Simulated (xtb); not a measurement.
# GFN1-xTB run of H3PSO (SMILES OPS)

What is the energy change on altering one bond length of H3PSO at GFN1-xTB? 

Program for the calculation: xtb 6.7.1 later snapshot.

13 further runs of the same task are left out: 13 set aside as unsound or not needed.

### Step 1. The structure to begin with

H3PSO has 6 atoms, charge 0, and is taken as a singlet. As SMILES, `OPS`. Geometry: relaxed at GFN2-xTB. This is one conformer, not always the lowest.

Bond lengths: O1–P2 1.636 Å, P2–S3 2.114 Å, O1–H4 0.959 Å, P2–H5 1.398 Å, S3–H6 1.329 Å. Angles: O1–P2–S3 102.7°, O1–P2–H5 91.6°, S3–P2–H5 93.2°, P2–O1–H4 114.9°, P2–S3–H6 94.9°.

### Step 2. Energy and gradient at GFN1-xTB

struc.tmol reads:

```
$coord
     -2.550223199705      0.289052508023     -0.982808762895  o
      0.128066739466      1.395751715649      0.091897381441  p
      2.431453912772     -1.864895123348      0.233683532571  s
     -3.772479159852     -0.120281067832      0.291301282111  h
      0.927572068273      2.036860200689     -2.343600545238  h
      2.835628536307     -1.736488233180      2.709527112011  h
$end
```

On the command line:

```
$ xtb struc.tmol --gfn 1 --chrg 0 --grad > out.txt
```

What it wrote:

```text
* xtb version 6.7.1
[...]
          :  # basis functions                  30          :
[...]
          :  # electrons                        20          :
[...]
          :  Hamiltonian                  GFN1-xTB          :
[...]
          :  net charge                          0          :
          :  unpaired electrons                  0          :
[...]
   *** convergence criteria satisfied after 10 iterations ***
[...]
         ::                     SUMMARY                     ::
         :::::::::::::::::::::::::::::::::::::::::::::::::::::
         :: total energy             -12.712956271203 Eh    ::
         :: gradient norm              0.027578690265 Eh/a0 ::
         :: HOMO-LUMO gap              5.505630920243 eV    ::
         ::.................................................::
         :: SCC energy               -12.764882361515 Eh    ::
         :: -> electrostatic           0.036319870129 Eh    ::
         :: repulsion energy           0.053678012791 Eh    ::
         :: dispersion energy         -0.001751922480 Eh    ::
         :: halogen bond corr.         0.000000000000 Eh    ::
         :: add. restraining           0.000000000000 Eh    ::
         :: total charge              -0.000000000000 e     ::
         :::::::::::::::::::::::::::::::::::::::::::::::::::::
[...]
        10        2.0000           -0.4072810             -11.0827 (HOMO)
        11                         -0.2049528              -5.5770 (LUMO)
[...]
     #   Z sym  total        # sym  WBO       # sym  WBO       # sym  WBO
 ---------------------------------------------------------------------------
     1   8      2.220 --     2      1.322     4      0.847
     2  15      3.639 --     1      1.322     3      1.270     5      0.981
     3  16      2.282 --     2      1.270     6      0.957
     4   1      0.893 --     1      0.847
     5   1      1.015 --     2      0.981
     6   1      1.000 --     3      0.957
 ---------------------------------------------------------------------------
[...]
          | TOTAL ENERGY              -12.712956271203 Eh   |
          | GRADIENT NORM               0.027578690265 Eh/α |
          | HOMO-LUMO GAP               5.505630920243 eV   |
           -------------------------------------------------
[...]
```

Standard error:

```text
normal termination of xtb
```

Wall time 0.022 s (1 thread of Arm Neoverse V1, shared host).

### Step 3. The distorted shape, same level

in.coord reads:

```
$coord angs
    -1.1554900     0.2179410    -0.7223420  O
     0.2618000     0.8035810    -0.1536320  P
     1.4807000    -0.9218790    -0.0786020  S
    -1.9963100    -0.0636500     0.1541500  H
     0.6848800     1.1428410    -1.4424420  H
     1.6945800    -0.8539290     1.2315580  H
$end
```

On the command line:

```
$ xtb in.coord --grad --gfn1 --parallel 1 > out.txt
```

What it wrote:

```text
* xtb version 6.7.1
[...]
[WARNING] Please study the warnings concerning your input carefully
-1- prog_main_parseArguments: The use of '--gfn1' is discouraged, please use '--gfn 1' next time
########################################################################
[...]
          :  # basis functions                  30          :
[...]
          :  # electrons                        20          :
[...]
          :  Hamiltonian                  GFN1-xTB          :
[...]
          :  net charge                          0          :
          :  unpaired electrons                  0          :
[...]
   *** convergence criteria satisfied after 10 iterations ***
[...]
         ::                     SUMMARY                     ::
         :::::::::::::::::::::::::::::::::::::::::::::::::::::
         :: total energy             -12.673346743811 Eh    ::
         :: gradient norm              0.157615919276 Eh/a0 ::
         :: HOMO-LUMO gap              4.765051129881 eV    ::
         ::.................................................::
         :: SCC energy               -12.707668740456 Eh    ::
         :: -> electrostatic           0.040694919190 Eh    ::
         :: repulsion energy           0.036129287110 Eh    ::
         :: dispersion energy         -0.001807290465 Eh    ::
         :: halogen bond corr.         0.000000000000 Eh    ::
         :: add. restraining           0.000000000000 Eh    ::
         :: total charge              -0.000000000000 e     ::
         :::::::::::::::::::::::::::::::::::::::::::::::::::::
[...]
        10        2.0000           -0.4029936             -10.9660 (HOMO)
        11                         -0.2278812              -6.2010 (LUMO)
[...]
     #   Z sym  total        # sym  WBO       # sym  WBO       # sym  WBO
 ---------------------------------------------------------------------------
     1   8      2.224 --     2      1.343     4      0.831
     2  15      3.654 --     1      1.343     3      1.263     5      0.972
     3  16      2.281 --     2      1.263     6      0.959
     4   1      0.904 --     1      0.831
     5   1      1.015 --     2      0.972
     6   1      1.002 --     3      0.959
 ---------------------------------------------------------------------------
[...]
          | TOTAL ENERGY              -12.673346743811 Eh   |
          | GRADIENT NORM               0.157615919276 Eh/α |
          | HOMO-LUMO GAP               4.765051129881 eV   |
           -------------------------------------------------
[...]
```

Standard error:

```text
normal termination of xtb
```

It took 0.022 s on 1 thread of Arm Neoverse V1, shared host.

### Step 4. Results

Level: GFN1-xTB.

| quantity | value |
| --- | --- |
| first shape: total energy | -12.71296 Eh |
| first shape: dipole moment | 2.60 D |
| first shape: HOMO energy | -11.08 eV |
| first shape: LUMO energy | -5.58 eV |
| first shape: HOMO–LUMO gap | 5.51 eV |
| first shape: dispersion energy | -4.60 kJ/mol |
| first shape: largest force on an atom | 1.062 eV/Å |
| distorted shape: total energy | -12.67335 Eh |
| distorted shape: dipole moment | 2.85 D |
| distorted shape: HOMO energy | -10.97 eV |
| distorted shape: LUMO energy | -6.20 eV |
| distorted shape: HOMO–LUMO gap | 4.76 eV |
| distorted shape: dispersion energy | -4.75 kJ/mol |
| distorted shape: largest force on an atom | 5.785 eV/Å |
| energy change with the O1–H4 bond stretched from 0.959 to 1.247 Å | 1.078 eV |

**Reading.** With the O1–H4 bond stretched from 0.959 to 1.247 Å the energy rises by 1.08 eV (25 kcal/mol). The first shape isn't relaxed at this level, so the change isn't measured from a minimum. The largest force (first shape) is 1.06 eV/Å: the shape isn't a stationary point for this species at this level. Mulliken charges (distorted shape) run from -0.46 on O1 to +0.34 on H4.
